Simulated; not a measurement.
Input file:

```yaml
crystal:
  periodic: [false, false, false]
  atoms:
    - {symbol: Si, position_ang: [0.084376, 0.005225, 2.083598]}
    - {symbol: Al, position_ang: [-0.080498, 0.013599, -0.238276]}
    - {symbol: H, position_ang: [-0.003878, -0.018825, -1.845322]}
basis:
  gaussian: {orbitals: cc-pVDZ}
magnetization: {spin_polarized: true, initial_magnetization: 2}
correlation: {method: bccd_t, electrons: outside_noble_gas}
output: {forces: true}
```

```sh
$ dft run in.yaml --threads 1 --pin off --events-out ev --progress --plain --max-ram 2393MiB
```

Output:

```
409 factors; integrals over basis functions are off by at most 9.8e-4 eV
mean field evaluation 1: about -14458.2403 eV, gradient 5.9e0 eV
mean field evaluation 2: about -14458.2429 eV, gradient 5.9e0 eV
mean field evaluation 4: about -14458.7881 eV, gradient 7.5e-1 eV
mean field evaluation 8: about -14458.8079 eV, gradient 1.6e-2 eV
mean field evaluation 16: about -14458.7845 eV, gradient 7.5e-1 eV
mean field evaluation 32: about -14457.2250 eV, gradient 3.2e-1 eV
mean field evaluation 64: about -14457.2174 eV, gradient 1.5e-4 eV
mean field evaluation 96: about -14456.4428 eV, gradient 9.8e-4 eV
mean field -14458.80787646 eV, -531.3513889281 hartree, gradient 2.3e-6 eV, S^2 2.029203; 5 other end points of the search recorded, 0 dependent functions left out
determinant -14458.80787646 eV, -531.3513889281 hartree, with singles and doubles -14462.79813190 eV, -531.4980281106 hartree
determinant -14457.23970248 eV, -531.2937595972 hartree, with singles and doubles -14461.15276308 eV, -531.4375619219 hartree
determinant -14457.21735821 eV, -531.2929384604 hartree, with singles and doubles -14461.06403930 eV, -531.4343013831 hartree
determinant -14455.84972659 eV, -531.2426789253 hartree, with singles and doubles -14459.37617143 eV, -531.3722733828 hartree
10 core orbitals not correlated: weight in the atoms' cores, before any rotation towards them, 1.000 or more for the frozen orbitals, at most 0.000 for the correlated occupied ones
reference -14458.80787646 eV, -531.3513889281 hartree; 5, 3 occupied and 26, 28 virtual orbitals, 409 factors
second order -3.12513542 eV of doubles, -0.00000000 eV of singles
cycle   1  -3.98442220 eV  change    5.8e-3 eV  update   1.2e-2
cycle   2  -3.98260908 eV  change    1.8e-3 eV  update   3.5e-3
cycle   3  -3.98173138 eV  change    8.8e-4 eV  update   2.4e-3
cycle   4  -3.98149413 eV  change    2.4e-4 eV  update   1.3e-3
cycle   5  -3.98196023 eV  change   -4.7e-4 eV  update   6.4e-4
cycle   6  -3.98193470 eV  change    2.6e-5 eV  update   2.6e-4
cycle   7  -3.98192875 eV  change    5.9e-6 eV  update   1.3e-4
cycle   8  -3.98193388 eV  change   -5.1e-6 eV  update   7.9e-5
cycle   9  -3.98193002 eV  change    3.9e-6 eV  update   4.5e-5
cycle  10  -3.98192839 eV  change    1.6e-6 eV  update   2.4e-5
cycle  11  -3.98192849 eV  change   -1.0e-7 eV  update   1.4e-5
cycle  12  -3.98192752 eV  change    9.7e-7 eV  update   6.7e-6
cycle  13  -3.98192820 eV  change   -6.8e-7 eV  update   2.5e-6
cycle  14  -3.98192843 eV  change   -2.3e-7 eV  update   1.3e-6
cycle  15  -3.98192868 eV  change   -2.4e-7 eV  update   6.4e-7
perturbative correction -0.17553048 eV, -0.0064506263 hartree
the calculation of the forces begins
Total energy: -14462.96533562 eV, -531.5041727342 hartree
Atom 0 at     0.084376     0.005225     2.083598 Å, force     0.018294     0.002370     0.568173 eV/Å
Atom 1 at    -0.080498     0.013599    -0.238276 Å, force     0.015871    -0.009728    -0.616461 eV/Å
Atom 2 at    -0.003878    -0.018825    -1.845322 Å, force    -0.034164     0.007359     0.048288 eV/Å
Dipole moment:    -0.042356     0.004800    -0.347156 e Å
```

Forces (eV/Å):
```
Si   0.018  0.002  0.568
Al   0.016 -0.010 -0.616
H   -0.034  0.007  0.048
```

Ran on 1 thread of Arm Neoverse V1, shared host: 3.2 s wall, 0.14 GiB peak host memory.
